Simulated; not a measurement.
Molecule: C$_{3}$H$_{9}$BN (charge 0, doublet). It need not be the lowest isomer of its formula. SMILES: CB([N]C)C
Geometry from a B3LYP-D3(BJ)/def2-TZVP optimisation:
```
B
N 1 1.3513
C 2 1.3970 1 158.98
H 3 1.0954 2 112.54 1 118.13
H 3 1.0954 4 109.09 2 -125.65
H 3 1.1024 4 106.82 5 -115.11
C 1 1.5911 2 121.89 3 -180.00
H 7 1.0899 1 113.60 2 0.00
H 7 1.0941 8 108.28 1 122.48
H 7 1.0941 8 108.28 9 115.03
C 1 1.6032 2 118.68 3 0.00
H 11 1.0904 1 114.19 2 0.00
H 11 1.0938 12 108.28 1 -122.23
H 11 1.0938 12 108.28 13 -115.55
```
Charge 0, spin multiplicity 2.


Property: enthalpy of formation at 298 K (from the atomisation energy, B3LYP-D3(BJ)/def2-TZVP harmonic zero-point and thermal terms from the program, and the atoms' enthalpies of formation in the G2/97 table, which holds older values for B and Si; no spin-orbit terms, and no core term in the frozen-core levels), in kcal/mol. Valence correlation only, unless marked. UHF or UKS for open shells. Spin-orbit coupling is left out. Non-relativistic. The coupled-cluster limit lacks core correlation, which all-electron functionals hold. Basis-set limits of correlation are two-point, X^-3; Hartree-Fock from the larger set.

```
level                                program  enthalpy of formation at 298 K (kcal/mol)
----------------------------  --------------  -----------------------------------------
SVWN5/def2-TZVPD                     unnamed                                     -167.9
PBE-D4/def2-TZVPD            unnamed + dftd4                                      -22.1
r2SCAN-D3(BJ)/def2-TZVPD     unnamed + dftd3                                        0.5
B3LYP-D3(BJ)/def2-TZVPD      unnamed + dftd3                                       -0.9
B3LYP/def2-TZVPD                     unnamed                                        8.5
PBE0-D4/def2-TZVPD           unnamed + dftd4                                       -2.9
PBE0/def2-TZVPD                      unnamed                                        1.6
r2SCAN0/def2-TZVPD                   unnamed                                       16.6
HSE06-D3(BJ)/def2-TZVPD      unnamed + dftd3                                       -3.3
LC-wPBE/def2-TZVPD                   unnamed                                        7.6
wB97M-V/def2-TZVPD                   unnamed                                        5.2
wB97X-V/def2-TZVPD                   unnamed                                        6.8
B2PLYP-D3(BJ)/def2-TZVPD     unnamed + dftd3                                       17.6
RPA@PBE/cc-pVQZ                      unnamed                                       76.8
MP2/cc-pVTZ                          unnamed                                       35.0
RI-MP2/cc-pVTZ                       unnamed                                       35.1
SCS-MP2/6-31G*                       unnamed                                      122.6
SCS-MP2/cc-pVTZ                      unnamed                                       35.5
CCSD/CBS(cc-pVTZ,cc-pVQZ)            unnamed                                       31.8
CCSD(T)/cc-pwCVTZ                    unnamed                                       41.7
CCSD(T)/CBS(cc-pVTZ,cc-pVQZ)         unnamed                                       14.7
```
